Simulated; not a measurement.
Reactions of C4H5Cl, SMILES `ClC1C=CC1`.

Program: an electronic-structure code. Geometries: PBE0-D4/def2-TZVP. ΔE: electronic, gas phase. CBS: MP2 limit from def2 TZ/QZ plus the TZ coupled-cluster correction, frozen cores. This one scheme is used for every species, atoms too. Functionals use def2-TZVPP. No spin–orbit coupling; open shells (•) take unrestricted orbitals. Spin–orbit coupling would lower the free atoms: a little for C, Cl. Each species was taken in one conformer, which may not be the lowest.

```json
{"reaction": "`ClC1C=CC1` → `C#CCCCl`", "r2SCAN-D4 (kJ/mol)": "28", "ωB97X-V (kJ/mol)": "32", "PBE-D4 (kJ/mol)": "37"}
{"reaction": "`ClC1C=CC1` → `C=C=CCCl`", "r2SCAN-D4 (kJ/mol)": "9", "ωB97X-V (kJ/mol)": "26", "PBE-D4 (kJ/mol)": "13"}
{"reaction": "`ClC1C=CC1` → `CC1(Cl)C=C1`", "r2SCAN-D4 (kJ/mol)": "69", "ωB97X-V (kJ/mol)": "77", "PBE-D4 (kJ/mol)": "73"}
{"reaction": "`ClC1C=CC1` → `CC1=C(Cl)C1`", "r2SCAN-D4 (kJ/mol)": "77", "ωB97X-V (kJ/mol)": "88", "PBE-D4 (kJ/mol)": "74"}
{"reaction": "`ClC1C=CC1` + H–F → `FC1C=CC1` + HCl", "r2SCAN-D4 (kJ/mol)": "12", "ωB97X-V (kJ/mol)": "10", "PBE-D4 (kJ/mol)": "17"}
{"reaction": "`ClC1C=CC1` → `C=CC(=C)Cl`", "r2SCAN-D4 (kJ/mol)": "-50", "ωB97X-V (kJ/mol)": "-29", "PBE-D4 (kJ/mol)": "-42"}
{"reaction": "`ClC1C=CC1` + H₂ → `C1=CCC1` + HCl", "r2SCAN-D4 (kJ/mol)": "-65", "ωB97X-V (kJ/mol)": "-68", "PBE-D4 (kJ/mol)": "-62"}
{"reaction": "`ClC1C=CC1` → 4 C• + Cl• + 5 H•", "r2SCAN-D4 (kJ/mol)": "4127", "ωB97X-V (kJ/mol)": "4114", "PBE-D4 (kJ/mol)": "4247"}
{"reaction": "`ClC1C=CC1` → `CC=C=CCl`", "r2SCAN-D4 (kJ/mol)": "9", "ωB97X-V (kJ/mol)": "29", "PBE-D4 (kJ/mol)": "11"}
```

(1) Give the CCSD(T)/CBS values in the same order. (An estimate is asked.)

Largest T1 diagnostic: 0.011, for `CC=C=CCl`.

## Answers

(1) Computed: 20, 20, 80, 94, 24, -42, -68, 4102, 24 kJ/mol.

Wall-clock times of runs on species here (2 to 10 atoms): PBE-D4/def2-TZVPP single point (12 runs), 0.1 to 3.7 s each; PBE0-D4/def2-TZVPP single point (12 runs), 0.05 to 3.7 s each; r2SCAN-D4/def2-TZVPP single point (12 runs), 0.2 to 6.5 s each; PBE0-D4/def2-TZVP relaxation (12 runs), 0.15 to 47 s each; CCSD(T)/def2-TZVPP single point (12 runs), 0.1 s to 1.9 min each; PBE0-D4/def2-TZVP vibrational analysis (7 runs), 0.15 s to 3.6 min each. They ran on 2 to 4 threads of various AMD EPYC and Arm Neoverse processors (where recorded). Some hosts were shared, and the program was a development build.
